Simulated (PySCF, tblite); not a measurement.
# C₄H₅ radical: changes of charge, part 2 of 3

tblite 0.8.0 and PySCF 2.14.0. Atoms count from 0.

### 14 Single point (C₄H₅ radical): wB97X-D3(BJ)/ma-def2-TZVP in dichloromethane

Geometry: PBE0-D3(BJ)/def2-SVP.

Job settings and geometry (Å):

```
{"job": {"kind": "sp", "xc": "wB97X", "basis": "ma-def2-TZVP", "d3": "d3bj", "grid": 2, "solvent": "dichloromethane"}, "charge": 0, "multiplicity": 2}
C     -1.288447    -0.123225     0.233330
C      0.014160    -0.083503    -0.489800
C      1.196138     0.757306    -0.321647
C      1.350070    -0.533143    -0.111608
H     -1.769988    -1.107911     0.130186
H     -1.158573     0.074086     1.317187
H     -1.985335     0.632431    -0.160884
H      1.645775     1.747734    -0.361030
H      2.017039    -1.355173     0.141888
```

Output:

```text
final grid: 71696 points
cycle   1  E = -155.3897695353  dE = -2.452e-02  |g| = 1.982e-01  |ddm| = 5.712e-01
cycle   2  E = -155.3975441465  dE = -7.775e-03  |g| = 1.618e-01  |ddm| = 4.058e-01
cycle   3  E = -155.4097957085  dE = -1.225e-02  |g| = 1.387e-02  |ddm| = 1.149e-01
cycle   4  E = -155.4099752451  dE = -1.795e-04  |g| = 6.051e-03  |ddm| = 5.145e-02
cycle   5  E = -155.4100725288  dE = -9.728e-05  |g| = 2.063e-03  |ddm| = 7.073e-02
cycle   6  E = -155.4100846305  dE = -1.210e-05  |g| = 8.270e-04  |ddm| = 2.726e-02
cycle   7  E = -155.4100860605  dE = -1.430e-06  |g| = 2.882e-04  |ddm| = 7.662e-03
cycle   8  E = -155.4100862322  dE = -1.717e-07  |g| = 7.252e-05  |ddm| = 1.494e-03
cycle   9  E = -155.4100862474  dE = -1.518e-08  |g| = 2.349e-05  |ddm| = 7.867e-04
cycle  10  E = -155.4100862487  dE = -1.289e-09  |g| = 1.050e-05  |ddm| = 4.217e-04
converged SCF energy = -155.4100862487
```

Run time: 15 s. Hardware: 1 thread of Intel Xeon at 2.70GHz, shared host; peak memory 0.64 GiB.

### 15 Single point (C₄H₅+, C[c+]1cc1): wB97X-D3(BJ)/ma-def2-TZVP in dichloromethane

Geometry: PBE0-D3(BJ)/def2-SVP.

Job settings and geometry (Å):

```
{"job": {"kind": "sp", "xc": "wB97X", "basis": "ma-def2-TZVP", "d3": "d3bj", "grid": 2, "solvent": "dichloromethane"}, "charge": 1, "multiplicity": 1}
C     -1.309716    -0.243786     0.029313
C      0.120971     0.013769     0.015127
C      1.173794     0.898277     0.021375
C      1.420149    -0.435355     0.021367
H     -1.544927    -1.264799    -0.295900
H     -1.649743    -0.122625     1.075263
H     -1.846931     0.508004    -0.566749
H      1.554121     1.922971     0.023018
H      2.139382    -1.258317     0.017877
```

Output:

```text
final grid: 71696 points
cycle   1  E = -155.2945882778  dE = -2.638e-04  |g| = 6.615e-03  |ddm| = 1.822e-01
cycle   2  E = -155.2946091394  dE = -2.086e-05  |g| = 3.135e-03  |ddm| = 4.447e-02
cycle   3  E = -155.2946122066  dE = -3.067e-06  |g| = 1.278e-03  |ddm| = 8.545e-03
cycle   4  E = -155.2946129535  dE = -7.469e-07  |g| = 3.901e-04  |ddm| = 5.459e-03
cycle   5  E = -155.2946130043  dE = -5.076e-08  |g| = 8.599e-05  |ddm| = 7.593e-04
cycle   6  E = -155.2946130082  dE = -3.921e-09  |g| = 2.972e-05  |ddm| = 2.540e-04
converged SCF energy = -155.2946130082
```

Run time: 7.5 s. Hardware: 1 thread of Intel Xeon at 2.70GHz, shared host; peak memory 0.63 GiB.

### 16 Single point (C4H5+ (triplet)): wB97X-D3(BJ)/ma-def2-TZVP

Geometry: PBE0-D3(BJ)/def2-SVP, that of another charge or spin state.

Job settings and geometry (Å):

```
{"job": {"kind": "sp", "xc": "wB97X", "basis": "ma-def2-TZVP", "d3": "d3bj", "grid": 2}, "charge": 1, "multiplicity": 3}
C     -1.288447    -0.123225     0.233330
C      0.014160    -0.083503    -0.489800
C      1.196138     0.757306    -0.321647
C      1.350070    -0.533143    -0.111608
H     -1.769988    -1.107911     0.130186
H     -1.158573     0.074086     1.317187
H     -1.985335     0.632431    -0.160884
H      1.645775     1.747734    -0.361030
H      2.017039    -1.355173     0.141888
```

Output:

```text
coarse grid: 7448 points
cycle   1  E = -154.9691482983  dE =  1.133e+00  |g| = 2.650e-01  |ddm| = 1.729e+00
cycle   2  E = -155.0111802722  dE = -4.203e-02  |g| = 1.574e-01  |ddm| = 6.128e-01
cycle   3  E = -155.0237205670  dE = -1.254e-02  |g| = 4.017e-02  |ddm| = 1.849e-01
cycle   4  E = -155.0249318626  dE = -1.211e-03  |g| = 1.429e-02  |ddm| = 8.652e-02
cycle   5  E = -155.0251542502  dE = -2.224e-04  |g| = 6.068e-03  |ddm| = 2.416e-02
cycle   6  E = -155.0252180472  dE = -6.380e-05  |g| = 1.959e-03  |ddm| = 1.556e-02
cycle   7  E = -155.0252299217  dE = -1.187e-05  |g| = 7.296e-04  |ddm| = 7.970e-03
cycle   8  E = -155.0252311532  dE = -1.232e-06  |g| = 4.891e-04  |ddm| = 2.127e-03
final grid: 71696 points
cycle   9  E = -155.0130495633  dE = -2.698e-05  |g| = 1.381e-03  |ddm| = 3.371e-02
cycle  10  E = -155.0130504182  dE = -8.549e-07  |g| = 8.287e-04  |ddm| = 2.859e-03
cycle  11  E = -155.0130507419  dE = -3.237e-07  |g| = 2.644e-04  |ddm| = 7.845e-04
cycle  12  E = -155.0130508103  dE = -6.840e-08  |g| = 1.548e-04  |ddm| = 4.112e-04
cycle  13  E = -155.0130508406  dE = -3.025e-08  |g| = 6.650e-05  |ddm| = 2.234e-04
cycle  14  E = -155.0130508589  dE = -1.836e-08  |g| = 3.545e-05  |ddm| = 2.257e-04
cycle  15  E = -155.0130508658  dE = -6.900e-09  |g| = 2.526e-05  |ddm| = 1.085e-04
converged SCF energy = -155.0130508658
```

Wall time 21 s (1 thread of Intel Xeon at 2.70GHz, shared host); peak memory 0.6 GiB.

### 17 Single point (C4H5−): wB97X-D3(BJ)/ma-def2-TZVP

Geometry: PBE0-D3(BJ)/def2-SVP, that of another charge or spin state.

Settings changed since step 16:

```diff
@@ -1,2 +1,2 @@
-{"job": {"kind": "sp", "xc": "wB97X", "basis": "ma-def2-TZVP", "d3": "d3bj", "grid": 2}, "charge": 1, "multiplicity": 3}
+{"job": {"kind": "sp", "xc": "wB97X", "basis": "ma-def2-TZVP", "d3": "d3bj", "grid": 2}, "charge": -1, "multiplicity": 1}
 C     -1.288447    -0.123225     0.233330
```

Output:

```text
coarse grid: 7448 points
cycle   1  E = -155.2706153141  dE =  8.317e-01  |g| = 5.465e-01  |ddm| = 2.692e+00
cycle   2  E = -155.0669444412  dE =  2.037e-01  |g| = 9.896e-01  |ddm| = 2.165e+03
cycle   3  E = -155.3814084856  dE = -3.145e-01  |g| = 7.268e-02  |ddm| = 1.970e+03
cycle   4  E = -155.3848483077  dE = -3.440e-03  |g| = 3.423e-02  |ddm| = 4.177e+01
cycle   5  E = -155.3853496659  dE = -5.014e-04  |g| = 1.918e-02  |ddm| = 5.433e+00
cycle   6  E = -155.3856125951  dE = -2.629e-04  |g| = 9.108e-03  |ddm| = 5.380e+00
cycle   7  E = -155.3856787950  dE = -6.620e-05  |g| = 2.839e-03  |ddm| = 4.189e+00
cycle   8  E = -155.3856898815  dE = -1.109e-05  |g| = 8.938e-04  |ddm| = 5.779e+00
cycle   9  E = -155.3856922059  dE = -2.324e-06  |g| = 4.706e-04  |ddm| = 4.255e+00
final grid: 71696 points
cycle  10  E = -155.3734278962  dE = -2.779e-05  |g| = 1.888e-03  |ddm| = 5.961e+00
cycle  11  E = -155.3734288310  dE = -9.348e-07  |g| = 1.507e-03  |ddm| = 3.925e+00
cycle  12  E = -155.3734294355  dE = -6.045e-07  |g| = 3.867e-04  |ddm| = 3.676e-01
cycle  13  E = -155.3734295467  dE = -1.112e-07  |g| = 2.787e-04  |ddm| = 1.177e+00
cycle  14  E = -155.3734295943  dE = -4.766e-08  |g| = 7.742e-05  |ddm| = 5.213e-01
cycle  15  E = -155.3734296171  dE = -2.276e-08  |g| = 2.506e-05  |ddm| = 6.289e-01
cycle  16  E = -155.3734296198  dE = -2.677e-09  |g| = 2.076e-05  |ddm| = 1.057e-01
converged SCF energy = -155.3734296198
```

Wall time 14 s (1 thread of Intel Xeon at 2.70GHz, shared host); peak memory 0.59 GiB.

### 18 Optimising the geometry with GFN2-xTB

This step treats C₄H₅−, `C[C-]1C=C1`.

Job settings and geometry (Å):

```
{"job": {"kind": "relax", "xc": "GFN2-xTB", "basis": "xTB"}, "charge": -1, "multiplicity": 1}
C     -1.272200    -0.129300     0.228000
C      0.003400    -0.074800    -0.512800
C      1.213600     0.749700    -0.318500
C      1.347600    -0.518500    -0.132200
H     -1.773200    -1.111800     0.141500
H     -1.169600     0.072400     1.308400
H     -1.984900     0.638300    -0.171900
H      1.657200     1.756700    -0.356000
H      2.026000    -1.362000     0.140700
```

Output:

```text
step      E/eV     max force
  0    -300.61637    6.651
  1    -301.02348    4.053
  2    -301.30501    1.867
  3    -301.40225    0.753
  4    -301.45350    0.534
  5    -301.47557    0.531
  6    -301.50854    0.618
  7    -301.53552    0.585
  8    -301.56065    0.523
  9    -301.58090    0.460
 10    -301.59664    0.397
 11    -301.60531    0.283
 12    -301.61160    0.261
 13    -301.61770    0.244
 14    -301.62472    0.260
 15    -301.63116    0.242
 16    -301.63520    0.164
 17    -301.63704    0.141
 18    -301.63817    0.117
 19    -301.63931    0.102
 20    -301.64000    0.080
 21    -301.64024    0.037
 22    -301.64031    0.025
 23    -301.64037    0.021
 24    -301.64041    0.015
 25    -301.64043    0.008
```

Along the way:

```tsv
step	energy from step 0 (eV)	largest force (eV/Å)
0	0.0000	6.6512
1	-0.4071	4.0525
2	-0.6886	1.8666
3	-0.7859	0.7530
4	-0.8371	0.5340
5	-0.8592	0.5307
6	-0.8922	0.6177
7	-0.9192	0.5851
8	-0.9443	0.5235
9	-0.9645	0.4596
10	-0.9803	0.3971
11	-0.9889	0.2825
12	-0.9952	0.2614
13	-1.0013	0.2440
14	-1.0084	0.2596
15	-1.0148	0.2420
16	-1.0188	0.1641
17	-1.0207	0.1415
18	-1.0218	0.1172
19	-1.0229	0.1021
20	-1.0236	0.0798
21	-1.0239	0.0366
22	-1.0239	0.0246
23	-1.0240	0.0211
24	-1.0240	0.0154
25	-1.0241	0.0079
```

Close pairs (by a distance rule), those that changed most:

```tsv
bond	before (Å)	after (Å)	change (Å)
C0–C1	1.476	1.582	+0.106
C1–C3	1.466	1.554	+0.088
C1–C2	1.477	1.554	+0.077
C3–H8	1.116	1.086	-0.030
C0–H6	1.121	1.100	-0.021
C2–H7	1.101	1.086	-0.015
C2–C3	1.289	1.302	+0.013
C0–H5	1.104	1.111	+0.007
```

The end geometry stands in the next job.

### 19 Harmonic vibrations with GFN2-xTB

Job settings and geometry (Å):

```
{"job": {"kind": "ir", "xc": "GFN2-xTB", "basis": "xTB"}, "charge": -1, "multiplicity": 1}
C     -1.212564    -0.117185     0.196878
C     -0.048634    -0.146620    -0.874115
C      1.130483     0.735082    -0.376523
C      1.281593    -0.542548    -0.175379
H     -1.738250    -1.083525     0.211133
H     -0.904113     0.097351     1.242016
H     -1.960232     0.641636    -0.077681
H      1.574627     1.697894    -0.142058
H      1.925052    -1.261495     0.322992
```

Output:

```text
mode    cm-1     km/mol
  1     122.4      2.37
  2     351.6      9.69
  3     416.1      2.76
  4     559.5      8.38
  5     642.3      2.27
  6     700.1      0.86
  7     768.0     21.90
  8     905.6    119.04
  9     946.4      8.17
 10     973.5      0.39
 11     994.3     13.65
 12    1156.8      5.61
 13    1365.2     48.61
 14    1534.3      8.86
 15    1536.1     10.49
 16    1733.8     26.43
 17    2683.7    295.52
 18    2845.6    117.44
 19    2871.8    623.53
 20    2872.9    353.34
 21    2913.4    195.14
ZPE 172.820  H(298)-E 188.208  G(298)-E 102.998 kJ/mol  S 285.80 J/(mol K)
```

The strongest bands and the atoms that carry them (share of the mass-weighted mode):

```tsv
cm⁻¹	km/mol	atoms
906	119.0	H8 30 %, H7 30 %, C1 19 %, H5 11 %
1365	48.6	H5 28 %, H4 28 %, H6 28 %, C0 15 %
1734	26.4	C3 45 %, C2 45 %
2684	295.5	H5 92 %
2846	117.4	H4 46 %, H6 43 %
2872	623.5	H8 46 %, H7 44 %
2873	353.3	H6 45 %, H4 43 %
2913	195.1	H7 41 %, H8 41 %
```

### 20 Relaxing the molecule at PBE0-D3(BJ)/def2-SVP

This step treats C4H5−, `C[C-]1C=C1`.

Settings changed since step 19:

```diff
@@ -1,2 +1,2 @@
-{"job": {"kind": "ir", "xc": "GFN2-xTB", "basis": "xTB"}, "charge": -1, "multiplicity": 1}
+{"job": {"xc": "PBE0", "basis": "def2-SVP", "d3": "d3bj", "grid": 1, "kind": "geom"}, "charge": -1, "multiplicity": 1}
 C     -1.212564    -0.117185     0.196878
```

Output:

```text
step   0  E = -154.93389374  max force = 0.017974
step   1  E = -154.93650568  max force = 0.008399
step   2  E = -154.93717995  max force = 0.005690
step   3  E = -154.93760074  max force = 0.004121
step   4  E = -154.93761628  max force = 0.001859
step   5  E = -154.93761759  max force = 0.002750
step   6  E = -154.93764479  max force = 0.000282
step   7  E = -154.93764539  max force = 0.000197
optimisation converged
```

Run time: 25 s. Hardware: 1 thread of Intel Xeon at 2.70GHz, shared host.

Step by step:

```tsv
step	energy from step 0 (eV)	largest force component (eV/Å)
0	0.0000	0.9243
1	-0.0711	0.4319
2	-0.0894	0.2926
3	-0.1009	0.2119
4	-0.1013	0.0956
5	-0.1013	0.1414
6	-0.1021	0.0145
7	-0.1021	0.0101
```

Close pairs (by a distance rule), those that changed most:

```tsv
bond	before (Å)	after (Å)	change (Å)
C0–C1	1.582	1.532	-0.050
C0–H5	1.111	1.133	+0.022
C3–H8	1.086	1.098	+0.012
C2–H7	1.086	1.098	+0.012
C0–H6	1.100	1.111	+0.011
C0–H4	1.100	1.111	+0.011
C1–C3	1.554	1.550	-0.003
C1–C2	1.554	1.552	-0.003
```

The end geometry stands in the next job.

```tsv
at the end point	value
point group (found at 0.08 Å tolerance)	Cs
rotational constants (GHz, main isotopes)	20.768, 6.901, 6.160
```

### 21 Single point (C4H5 radical): wB97X-D3(BJ)/ma-def2-TZVP

Geometry: PBE0-D3(BJ)/def2-SVP, that of another charge or spin state.

Job settings and geometry (Å):

```
{"job": {"kind": "sp", "xc": "wB97X", "basis": "ma-def2-TZVP", "d3": "d3bj", "grid": 2}, "charge": 0, "multiplicity": 2}
C     -1.229098    -0.160804     0.103646
C      0.024471    -0.115304    -0.775315
C      1.111568     0.795437    -0.145890
C      1.289949    -0.481994     0.041924
H     -1.736539    -1.146349     0.029095
H     -1.061669     0.028446     1.207626
H     -1.980186     0.586632    -0.230604
H      1.612024     1.772632    -0.154234
H      2.031581    -1.250847     0.295678
```

Output:

```text
coarse grid: 7448 points
cycle   1  E = -155.3677797860  dE =  4.966e-01  |g| = 1.435e-01  |ddm| = 1.597e+00
cycle   2  E = -155.3845567130  dE = -1.678e-02  |g| = 5.902e-02  |ddm| = 2.291e-01
cycle   3  E = -155.3868111056  dE = -2.254e-03  |g| = 3.757e-02  |ddm| = 1.335e-01
cycle   4  E = -155.3879445168  dE = -1.133e-03  |g| = 1.183e-02  |ddm| = 4.513e-02
cycle   5  E = -155.3882215234  dE = -2.770e-04  |g| = 5.559e-03  |ddm| = 3.809e-02
cycle   6  E = -155.3883140522  dE = -9.253e-05  |g| = 3.094e-03  |ddm| = 1.931e-02
cycle   7  E = -155.3883431606  dE = -2.911e-05  |g| = 8.616e-04  |ddm| = 1.342e-02
cycle   8  E = -155.3883457164  dE = -2.556e-06  |g| = 3.227e-04  |ddm| = 3.082e-03
final grid: 71696 points
cycle   9  E = -155.3767146205  dE = -2.556e-05  |g| = 1.233e-03  |ddm| = 3.122e-02
cycle  10  E = -155.3767153878  dE = -7.673e-07  |g| = 6.994e-04  |ddm| = 2.993e-03
cycle  11  E = -155.3767156480  dE = -2.602e-07  |g| = 1.772e-04  |ddm| = 5.981e-04
cycle  12  E = -155.3767157098  dE = -6.180e-08  |g| = 8.190e-05  |ddm| = 4.638e-04
cycle  13  E = -155.3767157302  dE = -2.044e-08  |g| = 4.890e-05  |ddm| = 2.517e-04
cycle  14  E = -155.3767157373  dE = -7.064e-09  |g| = 1.655e-05  |ddm| = 1.839e-04
converged SCF energy = -155.3767157373
```

Wall time 16 s (1 thread of Intel Xeon at 2.70GHz, shared host); peak memory 0.59 GiB.

### 22 Single point (C₄H₅−, C[C-]1C=C1): wB97X-D3(BJ)/ma-def2-TZVP

Geometry: PBE0-D3(BJ)/def2-SVP.

Settings changed since step 21:

```diff
@@ -1,2 +1,2 @@
-{"job": {"kind": "sp", "xc": "wB97X", "basis": "ma-def2-TZVP", "d3": "d3bj", "grid": 2}, "charge": 0, "multiplicity": 2}
+{"job": {"kind": "sp", "xc": "wB97X", "basis": "ma-def2-TZVP", "d3": "d3bj", "grid": 2}, "charge": -1, "multiplicity": 1}
 C     -1.229098    -0.160804     0.103646
```

Output:

```text
coarse grid: 7448 points
cycle   1  E = -155.3188480560  dE =  5.455e-01  |g| = 4.723e-01  |ddm| = 2.354e+00
cycle   2  E = -155.3262485556  dE = -7.400e-03  |g| = 5.243e-01  |ddm| = 1.261e+01
cycle   3  E = -155.4016215157  dE = -7.537e-02  |g| = 3.984e-02  |ddm| = 9.746e+00
cycle   4  E = -155.4024203304  dE = -7.988e-04  |g| = 2.197e-02  |ddm| = 3.157e-01
cycle   5  E = -155.4026246566  dE = -2.043e-04  |g| = 7.126e-03  |ddm| = 1.246e-01
cycle   6  E = -155.4026811399  dE = -5.648e-05  |g| = 2.616e-03  |ddm| = 1.177e-01
cycle   7  E = -155.4026915847  dE = -1.044e-05  |g| = 8.823e-04  |ddm| = 1.479e-01
cycle   8  E = -155.4026927937  dE = -1.209e-06  |g| = 3.439e-04  |ddm| = 9.499e-02
final grid: 71696 points
cycle   9  E = -155.3910505086  dE = -2.570e-05  |g| = 1.859e-03  |ddm| = 1.039e-01
cycle  10  E = -155.3910510975  dE = -5.890e-07  |g| = 1.444e-03  |ddm| = 1.247e-02
cycle  11  E = -155.3910516228  dE = -5.253e-07  |g| = 2.620e-04  |ddm| = 1.387e-02
cycle  12  E = -155.3910516574  dE = -3.457e-08  |g| = 1.440e-04  |ddm| = 4.228e-03
cycle  13  E = -155.3910516659  dE = -8.452e-09  |g| = 3.700e-05  |ddm| = 1.422e-03
converged SCF energy = -155.3910516659
```

Run time: 9.4 s. Hardware: 1 thread of Intel Xeon at 2.70GHz, shared host; peak memory 0.62 GiB.

### 23 Single point (C4H5−, C[C-]1C=C1): wB97X-D3(BJ)/ma-def2-TZVP in N,N-dimethylformamide

Geometry: PBE0-D3(BJ)/def2-SVP.

Settings changed since step 22:

```diff
@@ -1,2 +1,2 @@
-{"job": {"kind": "sp", "xc": "wB97X", "basis": "ma-def2-TZVP", "d3": "d3bj", "grid": 2}, "charge": -1, "multiplicity": 1}
+{"job": {"kind": "sp", "xc": "wB97X", "basis": "ma-def2-TZVP", "d3": "d3bj", "grid": 2, "solvent": "N,N-dimethylformamide"}, "charge": -1, "multiplicity": 1}
 C     -1.229098    -0.160804     0.103646
```

Output:

```text
final grid: 71696 points
cycle   1  E = -155.4898447836  dE = -5.345e-03  |g| = 5.346e-02  |ddm| = 2.399e+00
cycle   2  E = -155.4907107612  dE = -8.660e-04  |g| = 4.538e-02  |ddm| = 7.270e-01
cycle   3  E = -155.4913135700  dE = -6.028e-04  |g| = 8.394e-03  |ddm| = 1.904e-01
cycle   4  E = -155.4914294333  dE = -1.159e-04  |g| = 3.233e-03  |ddm| = 3.401e-01
cycle   5  E = -155.4914398732  dE = -1.044e-05  |g| = 1.194e-03  |ddm| = 7.497e-02
cycle   6  E = -155.4914422152  dE = -2.342e-06  |g| = 4.208e-04  |ddm| = 2.682e-02
cycle   7  E = -155.4914425391  dE = -3.239e-07  |g| = 9.947e-05  |ddm| = 9.099e-03
cycle   8  E = -155.4914425542  dE = -1.504e-08  |g| = 4.325e-05  |ddm| = 2.484e-03
cycle   9  E = -155.4914425559  dE = -1.682e-09  |g| = 1.660e-05  |ddm| = 1.121e-03
converged SCF energy = -155.4914425559
```

It took 13 s on 1 thread of Intel Xeon at 2.70GHz, shared host; peak memory 0.64 GiB.

### 24 Single point (C₄H₅−, C[C-]1C=C1): wB97X-D3(BJ)/ma-def2-TZVP in dichloromethane

Geometry: PBE0-D3(BJ)/def2-SVP.

Settings changed since step 23:

```diff
@@ -1,2 +1,2 @@
-{"job": {"kind": "sp", "xc": "wB97X", "basis": "ma-def2-TZVP", "d3": "d3bj", "grid": 2, "solvent": "N,N-dimethylformamide"}, "charge": -1, "multiplicity": 1}
+{"job": {"kind": "sp", "xc": "wB97X", "basis": "ma-def2-TZVP", "d3": "d3bj", "grid": 2, "solvent": "dichloromethane"}, "charge": -1, "multiplicity": 1}
 C     -1.229098    -0.160804     0.103646
```

Output:

```text
final grid: 71696 points
cycle   1  E = -155.4800125712  dE = -4.187e-03  |g| = 4.854e-02  |ddm| = 2.302e+00
cycle   2  E = -155.4806460177  dE = -6.334e-04  |g| = 4.164e-02  |ddm| = 7.075e-01
cycle   3  E = -155.4811461566  dE = -5.001e-04  |g| = 6.984e-03  |ddm| = 1.956e-01
cycle   4  E = -155.4812229851  dE = -7.683e-05  |g| = 2.699e-03  |ddm| = 3.292e-01
cycle   5  E = -155.4812300880  dE = -7.103e-06  |g| = 9.209e-04  |ddm| = 8.020e-02
cycle   6  E = -155.4812315228  dE = -1.435e-06  |g| = 3.410e-04  |ddm| = 2.898e-02
cycle   7  E = -155.4812317372  dE = -2.144e-07  |g| = 8.436e-05  |ddm| = 8.806e-03
cycle   8  E = -155.4812317480  dE = -1.082e-08  |g| = 3.653e-05  |ddm| = 1.972e-03
cycle   9  E = -155.4812317493  dE = -1.259e-09  |g| = 1.444e-05  |ddm| = 1.073e-03
converged SCF energy = -155.4812317493
```

Wall time 12 s (1 thread of Intel Xeon at 2.70GHz, shared host); peak memory 0.64 GiB.

### 25 Single point (C₄H₅− (triplet)): wB97X-D3(BJ)/ma-def2-TZVP

Geometry: PBE0-D3(BJ)/def2-SVP, that of another charge or spin state.

Job settings and geometry (Å):

```
{"job": {"kind": "sp", "xc": "wB97X", "basis": "ma-def2-TZVP", "d3": "d3bj", "grid": 2}, "charge": -1, "multiplicity": 3}
C     -1.288447    -0.123225     0.233330
C      0.014160    -0.083503    -0.489800
C      1.196138     0.757306    -0.321647
C      1.350070    -0.533143    -0.111608
H     -1.769988    -1.107911     0.130186
H     -1.158573     0.074086     1.317187
H     -1.985335     0.632431    -0.160884
H      1.645775     1.747734    -0.361030
H      2.017039    -1.355173     0.141888
```

Output:

```text
coarse grid: 7448 points
cycle   1  E = -155.2941127862  dE =  8.083e-01  |g| = 3.059e-01  |ddm| = 2.226e+00
cycle   2  E = -155.3175651444  dE = -2.345e-02  |g| = 3.000e-01  |ddm| = 2.819e+01
cycle   3  E = -155.3647525084  dE = -4.719e-02  |g| = 2.544e-02  |ddm| = 1.367e+01
cycle   4  E = -155.3657085632  dE = -9.561e-04  |g| = 1.397e-02  |ddm| = 2.482e+00
cycle   5  E = -155.3659565664  dE = -2.480e-04  |g| = 6.696e-03  |ddm| = 1.691e+00
cycle   6  E = -155.3660976118  dE = -1.410e-04  |g| = 4.343e-03  |ddm| = 1.984e+00
cycle   7  E = -155.3661773198  dE = -7.971e-05  |g| = 2.658e-03  |ddm| = 2.174e+00
cycle   8  E = -155.3662246312  dE = -4.731e-05  |g| = 1.300e-03  |ddm| = 2.813e+00
cycle   9  E = -155.3662396765  dE = -1.505e-05  |g| = 5.716e-04  |ddm| = 2.550e+00
cycle  10  E = -155.3662440231  dE = -4.347e-06  |g| = 3.782e-04  |ddm| = 1.593e+00
final grid: 71696 points
cycle  11  E = -155.3542383967  dE = -2.889e-05  |g| = 1.373e-03  |ddm| = 3.747e-01
cycle  12  E = -155.3542406337  dE = -2.237e-06  |g| = 9.923e-04  |ddm| = 3.230e-01
cycle  13  E = -155.3542416682  dE = -1.035e-06  |g| = 3.402e-04  |ddm| = 2.117e-01
cycle  14  E = -155.3542427492  dE = -1.081e-06  |g| = 2.739e-04  |ddm| = 3.992e-01
cycle  15  E = -155.3542436149  dE = -8.657e-07  |g| = 2.263e-04  |ddm| = 4.501e-01
cycle  16  E = -155.3542447047  dE = -1.090e-06  |g| = 2.003e-04  |ddm| = 7.009e-01
cycle  17  E = -155.3542457280  dE = -1.023e-06  |g| = 1.995e-04  |ddm| = 8.053e-01
cycle  18  E = -155.3542459796  dE = -2.516e-07  |g| = 2.004e-04  |ddm| = 2.152e-01
cycle  19  E = -155.3542455540  dE =  4.256e-07  |g| = 1.948e-04  |ddm| = 4.072e-01
cycle  20  E = -155.3542451058  dE =  4.482e-07  |g| = 1.813e-04  |ddm| = 7.097e-01
cycle  21  E = -155.3542449407  dE =  1.652e-07  |g| = 1.426e-04  |ddm| = 1.212e+00
cycle  22  E = -155.3542452559  dE = -3.152e-07  |g| = 9.753e-05  |ddm| = 1.229e+00
cycle  23  E = -155.3542454389  dE = -1.830e-07  |g| = 8.171e-05  |ddm| = 5.703e-01
cycle  24  E = -155.3542456177  dE = -1.789e-07  |g| = 4.467e-05  |ddm| = 7.317e-01
cycle  25  E = -155.3542456457  dE = -2.799e-08  |g| = 2.687e-05  |ddm| = 2.593e-01
cycle  26  E = -155.3542456675  dE = -2.180e-08  |g| = 1.448e-05  |ddm| = 2.209e-01
cycle  27  E = -155.3542456711  dE = -3.589e-09  |g| = 1.163e-05  |ddm| = 6.624e-02
converged SCF energy = -155.3542456711
```

It took 33 s on 1 thread of Intel Xeon at 2.70GHz, shared host; peak memory 0.6 GiB.

(Part 2 of 3 ends here.)
